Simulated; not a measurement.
# A barrier at the coupled-cluster level

Start structure (CH₇AlO, closed shell), relaxed at PBE0-D4/def2-TZVP:

```xyz
10
angstrom
Al -0.6447 0.8313 -0.9940
O 0.9145 1.3892 -1.3851
H -1.2795 -0.3569 -1.8320
H -1.4328 1.6688 0.0853
H 0.9050 -0.1863 0.8042
C 0.1957 -0.8964 1.2383
H 1.4476 0.9914 -2.0712
H 0.7490 -1.7839 1.5449
H -0.2947 -0.4421 2.0969
H -0.5600 -1.2151 0.5128
```

The step: AlH₃O ([OH][AlH2]) + CH₄ → CH₅Al ([CH3][AlH2]) + H₂O (still joined by a long Al–O bond); bonds formed: Al1–C6, O2–H5; bonds broken: H5–C6; bonds weakened to dative contacts: Al1–O2. Basis: def2-TZVPP and def2-QZVPP; cores frozen in the correlated methods. Extrapolation: Hartree–Fock as exp(−7.88 √X), correlation as X^−2.97. Energies below are by CCSD(T) at an estimated basis limit (MP2 extrapolated from triple and quadruple zeta, plus CCSD(T) − MP2 in triple zeta).

Problem. What are the electronic barrier and the energy of the step, from the start structure to the end structure? (Judge from chemistry; the value comes from the calculation.)

Solution. The calculation gives: Barrier 151.0 kJ/mol; step energy 75.3 kJ/mol (uphill); reverse barrier, their difference, 75.7 kJ/mol. Barrier and step energy count from the start structure, the reverse barrier from the end structure.

The saddle point: One imaginary mode of 1237i cm⁻¹.
```
  pair  start (Å)  saddle (Å)  end (Å)
Al1–C6       2.95        2.12     1.97
 O2–H5       2.70        1.19     0.96
Al1–O2       1.70        1.88     2.04
 H5–C6       1.09        1.48     2.88
```

Zero-point energy (harmonic, PBE0-D4): ZPE is 192.1 kJ/mol at the start and 184.6 kJ/mol at the saddle, so the barrier goes from 151.0 to 143.4 kJ/mol.

T1 diagnostic: at most 0.011.

Labels in which every atom is bracketed show which atoms are joined, not bond orders.

For scale, one of the runs: CCSD(T)/def2-TZVPP, 202 basis functions, launched by `dft run in.yaml --threads 2 --pin off --events-out ev --progress --plain --max-ram 4352MiB`. Time: 48 s of wall clock on 2 CPU threads of an Arm Neoverse V1; the host was shared. Peak host memory: 2.5 GiB.
